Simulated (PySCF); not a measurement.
# [Si2PH6]− (SMILES [SiH3][P-][SiH3]), step by step, part 4 of 4

PySCF 2.14.0.

## 5. The vertical excitations at EOM-CCSD/ccECP-cc-pVDZ (core potential, root kind ee, spin of roots triplet) (run 4)

Input file mol.xyz:

```xyz
9

Si    -0.691179     1.097198    -0.909832
P      1.362336     0.392701    -0.694492
Si     0.849499    -1.087626     0.823775
H     -1.720386     0.101887    -1.368992
H     -0.780066     2.192799    -1.929959
H     -1.351037     1.689806     0.304296
H      2.065507    -1.842180     1.271976
H     -0.116678    -2.172209     0.435302
H      0.252143    -0.583999     2.108392
```

Input file calc.py:

```python
import numpy
from pyscf import gto, cc

molecule = gto.M(
    atom='mol.xyz',
    verbose=4,
    charge=-1,
    ecp='ccecp',
    max_memory=1860,
    basis='ccecp-cc-pvdz',
    spin=0,
)

mf = molecule.RHF()
mf.kernel()

mycc = cc.CCSD(mf)
mycc.kernel()
energy = mycc.e_tot
print(f'total energy: {energy:.8f} hartree')

e, vec = mycc.eomee_ccsd_triplet(nroots=8)
roots = numpy.atleast_1d(e) * 27.211386
print('EOM-EE-CCSD roots (eV)')
for i, w in enumerate(roots, 1):
    print('%3d %10.4f' % (i, w))
```

Run with:

```sh
$ OMP_NUM_THREADS=1 python calc.py
```

The log of the run:

```text
PySCF version 2.14.0

[INPUT] num. atoms = 9
[INPUT] num. electrons = 20
[INPUT] charge = -1
[INPUT] spin (= nelec alpha-beta = 2S) = 0
[INPUT] symmetry False subgroup None
[INPUT] Mole.unit = angstrom
[INPUT] Symbol           X                Y                Z      unit          X                Y                Z       unit  Magmom
[INPUT]  1 Si    -0.691179000000   1.097198000000  -0.909832000000 AA   -1.306139013051   2.073403724421  -1.719333299365 Bohr   0.0
[INPUT]  2 P      1.362336000000   0.392701000000  -0.694492000000 AA    2.574441929635   0.742097338843  -1.312399675701 Bohr   0.0
[INPUT]  3 Si     0.849499000000  -1.087626000000   0.823775000000 AA    1.605320453092  -2.055315265956   1.556709138264 Bohr   0.0
[INPUT]  4 H     -1.720386000000   0.101887000000  -1.368992000000 AA   -3.251058368536   0.192538525654  -2.587019946721 Bohr   0.0
[INPUT]  5 H     -0.780066000000   2.192799000000  -1.929959000000 AA   -1.474111099085   4.143789556220  -3.647093941639 Bohr   0.0
[INPUT]  6 H     -1.351037000000   1.689806000000   0.304296000000 AA   -2.553089914154   3.193270543647   0.575036100801 Bohr   0.0
[INPUT]  7 H      2.065507000000  -1.842180000000   1.271976000000 AA    3.903242538372  -3.481215672151   2.403686277020 Bohr   0.0
[INPUT]  8 H     -0.116678000000  -2.172209000000   0.435302000000 AA   -0.220489464762  -4.104880095315   0.822601561475 Bohr   0.0
[INPUT]  9 H      0.252143000000  -0.583999000000   2.108392000000 AA    0.476481214226  -1.103598167020   3.984283443224 Bohr   0.0

nuclear repulsion = 31.6137579646062
number of shells = 33
number of NR pGTOs = 219
number of NR cGTOs = 69
basis = ccecp-cc-pvdz
ecp = ccecp

******** <class 'pyscf.scf.hf.RHF'> ********
method = RHF
initial guess = minao
damping factor = 0
level_shift factor = 0
DIIS = <class 'pyscf.scf.diis.CDIIS'>
diis_start_cycle = 1
diis_space = 8
diis_damp = 0
SCF conv_tol = 1e-09
SCF conv_tol_grad = None
SCF max_cycles = 50
direct_scf = True
direct_scf_tol = 1e-13
Set gradient conv threshold to 3.16228e-05
Initial guess from minao.
init E= -16.625347238284
  HOMO = -0.210015167722363  LUMO = 0.0859317330617611  gap/eV = 8.05313
cycle= 1 E= -17.3426908007144  delta_E= -0.717  |g|= 0.29  |ddm|= 3.68
  HOMO = -0.0483791292387731  LUMO = 0.326267776736048  gap/eV = 10.19466
cycle= 2 E= -17.3801938064343  delta_E= -0.0375  |g|= 0.0954  |ddm|= 0.937
  HOMO = -0.0985823228891248  LUMO = 0.32303568086188  gap/eV = 11.47281
cycle= 3 E= -17.384840820431  delta_E= -0.00465  |g|= 0.0308  |ddm|= 0.295
  HOMO = -0.0927496694716586  LUMO = 0.32272466420052  gap/eV = 11.30563
cycle= 4 E= -17.3854394306604  delta_E= -0.000599  |g|= 0.00455  |ddm|= 0.0976
  HOMO = -0.0914553686385378  LUMO = 0.324251413683858  gap/eV = 11.31196
cycle= 5 E= -17.3854574211592  delta_E= -1.8e-05  |g|= 0.00168  |ddm|= 0.016
  HOMO = -0.091688195802107  LUMO = 0.323906361208604  gap/eV = 11.30890
cycle= 6 E= -17.3854600775016  delta_E= -2.66e-06  |g|= 0.00046  |ddm|= 0.0062
  HOMO = -0.0917135963349601  LUMO = 0.323915975757609  gap/eV = 11.30986
cycle= 7 E= -17.3854603737314  delta_E= -2.96e-07  |g|= 0.0001  |ddm|= 0.00242
  HOMO = -0.0917141733052385  LUMO = 0.323916603564301  gap/eV = 11.30989
cycle= 8 E= -17.3854603876519  delta_E= -1.39e-08  |g|= 1.52e-05  |ddm|= 0.000621
  HOMO = -0.0917155934360936  LUMO = 0.323916049067124  gap/eV = 11.30991
cycle= 9 E= -17.3854603879282  delta_E= -2.76e-10  |g|= 2.13e-06  |ddm|= 0.000103
  HOMO = -0.0917154670999238  LUMO = 0.323916191350597  gap/eV = 11.30991
Extra cycle  E= -17.3854603879326  delta_E= -4.47e-12  |g|= 8.52e-07  |ddm|= 8.22e-06
converged SCF energy = -17.3854603879326

******** <class 'pyscf.cc.ccsd.CCSD'> ********
CC2 = 0
CCSD nocc = 10, nmo = 69
max_cycle = 50
direct = 0
conv_tol = 1e-07
conv_tol_normt = 1e-05
diis_space = 6
diis_start_cycle = 0
diis_start_energy_diff = 1e+09
Init t2, MP2 energy = -17.7241667617701  E_corr(MP2) -0.338706373837485
Init E_corr(CCSD) = -0.338706373838023
cycle = 1  E_corr(CCSD) = -0.379938804620413  dE = -0.0412324308  norm(t1,t2) = 0.0611001
cycle = 2  E_corr(CCSD) = -0.391841731169176  dE = -0.0119029265  norm(t1,t2) = 0.019754
cycle = 3  E_corr(CCSD) = -0.396207628408392  dE = -0.00436589724  norm(t1,t2) = 0.00826243
cycle = 4  E_corr(CCSD) = -0.396762404255379  dE = -0.000554775847  norm(t1,t2) = 0.00198982
cycle = 5  E_corr(CCSD) = -0.396602362123229  dE = 0.000160042132  norm(t1,t2) = 0.000760557
cycle = 6  E_corr(CCSD) = -0.396594711347293  dE = 7.65077594e-06  norm(t1,t2) = 0.000155925
cycle = 7  E_corr(CCSD) = -0.396599722324449  dE = -5.01097716e-06  norm(t1,t2) = 5.30634e-05
cycle = 8  E_corr(CCSD) = -0.396600323389618  dE = -6.01065168e-07  norm(t1,t2) = 1.70532e-05
cycle = 9  E_corr(CCSD) = -0.396599785900407  dE = 5.3748921e-07  norm(t1,t2) = 6.72447e-06
cycle = 10  E_corr(CCSD) = -0.396599741955998  dE = 4.39444092e-08  norm(t1,t2) = 2.27018e-06
CCSD converged
E(CCSD) = -17.78206012988863  E_corr = -0.3965997419559981
total energy: -17.78206013 hartree

******** <class 'pyscf.cc.eom_rccsd.EOMEETriplet'> ********
max_space = 20
max_cycle = 50
conv_tol = 1e-07
partition = None
EOM-CCSD root 0 E = 0.1731666954528299  qpwt = 0.931763  conv = True
EOM-CCSD root 1 E = 0.1834544982104706  qpwt = 0.94066  conv = True
EOM-CCSD root 2 E = 0.1867891100894757  qpwt = 0.944536  conv = True
EOM-CCSD root 3 E = 0.1913630767075443  qpwt = 0.937442  conv = True
EOM-CCSD root 4 E = 0.2274572948823742  qpwt = 0.935509  conv = True
EOM-CCSD root 5 E = 0.2398316032936635  qpwt = 0.944609  conv = True
EOM-CCSD root 6 E = 0.2474424286432076  qpwt = 0.935582  conv = True
EOM-CCSD root 7 E = 0.2564923265668861  qpwt = 0.931734  conv = True
EOM-EE-CCSD roots (eV)
  1     4.7121
  2     4.9921
  3     5.0828
  4     5.2073
  5     6.1894
  6     6.5262
  7     6.7333
  8     6.9795
```

Run time: 2.7 min. Hardware: 1 thread of Intel Xeon at 2.50GHz (Skylake/Cascade Lake), shared host; peak memory 0.54 GiB.

The roots found:

```
excited state  energy (eV)
            1        4.712
            2        4.992
            3        5.083
            4        5.207
            5        6.189
            6        6.526
            7        6.733
            8        6.980
```

## 6. Results

What follows sums up all 4 parts.

```
                                                                            quantity              value
                                  run 1, HF-D3(BJ)/def2-SVP: total energy at the end      -921.89054 Eh
                                              run 1, HF-D3(BJ)/def2-SVP: HOMO energy           -2.51 eV
                                              run 1, HF-D3(BJ)/def2-SVP: LUMO energy            8.48 eV
    run 1, HF-D3(BJ)/def2-SVP: HOMO–LUMO gap (to an unbound level, set by the basis)           10.99 eV
                                        run 1, HF-D3(BJ)/def2-SVP: dispersion energy     -175.01 kJ/mol
                               run 2, HF-D3(BJ)/def2-SVP: lowest harmonic wavenumber            95 cm⁻¹
                              run 2, HF-D3(BJ)/def2-SVP: highest harmonic wavenumber          2228 cm⁻¹
                                        run 2, HF-D3(BJ)/def2-SVP: zero-point energy       139.7 kJ/mol
   run 2, HF-D3(BJ)/def2-SVP: ideal-gas entropy at 800 K (symmetry number 2 as used)  106.4 cal/(mol K)
                                           run 3, NEVPT2(4,4)/pcSseg-1: total energy      -922.62933 Eh
                    run 3, NEVPT2(4,4)/pcSseg-1: HOMO energy (Hartree–Fock orbitals)           -2.67 eV
                    run 3, NEVPT2(4,4)/pcSseg-1: LUMO energy (Hartree–Fock orbitals)            7.99 eV
  run 3, NEVPT2(4,4)/pcSseg-1: HOMO–LUMO gap (to an unbound level, set by the basis)           10.66 eV
                    run 4, EOM-CCSD/ccECP-cc-pVDZ: ground-state or mean-field energy       -17.78206 Eh
                  run 4, EOM-CCSD/ccECP-cc-pVDZ: HOMO energy (Hartree–Fock orbitals)           -2.50 eV
                  run 4, EOM-CCSD/ccECP-cc-pVDZ: LUMO energy (Hartree–Fock orbitals)            8.81 eV
run 4, EOM-CCSD/ccECP-cc-pVDZ: HOMO–LUMO gap (to an unbound level, set by the basis)           11.31 eV
                                   run 4, EOM-CCSD/ccECP-cc-pVDZ: correlation energy         -396.6 mEh
                                        run 4, EOM-CCSD/ccECP-cc-pVDZ: T1 diagnostic              0.012
                     run 4, EOM-CCSD/ccECP-cc-pVDZ: lowest triplet excitation energy            4.71 eV
```

The optimisation (run 1, HF-D3(BJ)/def2-SVP) took 10 steps and changed the energy by -0.322 eV. All 21 modes (run 2, HF-D3(BJ)/def2-SVP) are real, so the shape is a minimum at this level. Mulliken charges (run 2, HF-D3(BJ)/def2-SVP) run from -0.73 on P2 to +0.53 on Si1. Mulliken charges (run 3, NEVPT2(4,4)/pcSseg-1) of the mean-field density run from -0.81 on P2 to +0.61 on Si1; they depend strongly on the basis. For an anion, states without diffuse functions may be basis-held continuum. Mulliken charges (run 4, EOM-CCSD/ccECP-cc-pVDZ) of the mean-field density run from -0.70 on P2 to +0.21 on Si1; they depend strongly on the basis.
